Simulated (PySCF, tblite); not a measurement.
Isomers of C6H11 (doublet state). Computed with GFN2-xTB (tblite): harmonic, unscaled wavenumbers at the GFN2-xTB geometry, gas phase. Against measured fundamentals such values can be off by several per cent, at times by over 20. One conformer each. Open shells enter through the occupations alone, without spin polarisation, and single modes of such species can be off by tens of per cent.

Electronic energies: B3LYP/pcH-1 single points on the GFN2-xTB geometries (PySCF, gas phase).

| SMILES | electronic energy, lowest = 0 (kJ/mol) |
| --- | --- |
| C[C@@H]1[CH][C@@H](C)C1 | 35.8 |
| C=CC[C](C)C | 0.0 |
| C[C]1CC(C)C1 | 18.6 |
| [CH2][C@H](C)CC=C | 29.7 |

Task: How do GFN2-xTB zero-point energies change the relative energies?

Result: 
| SMILES | ZPE (kJ/mol) | of it from modes above 1550 cm⁻¹ | electronic (kJ/mol) | with ZPE, lowest = 0 (kJ/mol) | lowest mode (cm⁻¹) | rings |
| --- | --- | --- | --- | --- | --- | --- |
| C=CC[C](C)C | 387.3 | 207.2 | 0.0 | 0.0 | 14 | 0 |
| C[C]1CC(C)C1 | 393.4 | 194.3 | 18.6 | 24.7 | 49 | 1 |
| [CH2][C@H](C)CC=C | 386.4 | 210.9 | 29.7 | 28.8 | 16 | 0 |
| C[C@@H]1[CH][C@@H](C)C1 | 393.5 | 197.7 | 35.8 | 42.0 | 68 | 1 |

The zero-point energies span 7.1 kJ/mol, from `[CH2][C@H](C)CC=C` to `C[C@@H]1[CH][C@@H](C)C1`. The order is unchanged.

Task: And how do the electronic energies of GFN2-xTB itself compare?

Result: `C=CC[C](C)C` 48.6; `C[C]1CC(C)C1` 0.0; `[CH2][C@H](C)CC=C` 91.3; `C[C@@H]1[CH][C@@H](C)C1` 19.5 kJ/mol, lowest = 0. Against the energies above, taken from the same isomer `C=CC[C](C)C`, the largest difference is 67.2 kJ/mol.

Wall times with 17 atoms in the input: PySCF (4 runs), 30 to 73 s each. They ran on one thread of various Arm Neoverse and Intel Xeon processors. Each time covers all that its run computed. The hosts were shared with other jobs, which can slow a run.
